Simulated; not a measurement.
Species: C4H6, SMILES `C#CCC` (charge 0, multiplicity 1).

Give a relaxed geometry from B3LYP-D3(BJ)/def2-TZVP.

This is not unique; one that fits is the end point of this relaxation (other conformers can exist; outside a Z-matrix the atoms follow the SMILES, hydrogens last).
Z-matrix (Å, degrees):
```
C
H 1 1.0939
H 1 1.0939 2 106.24
C 1 1.4574 2 108.97 3 117.28
C 4 1.2002 2 150.88 1 -177.59
H 5 1.0620 2 161.43 1 -178.87
C 1 1.5345 2 109.77 3 -118.62
H 7 1.0902 1 110.74 2 -61.89
H 7 1.0902 8 108.02 1 121.42
H 7 1.0909 8 108.48 9 117.39
```
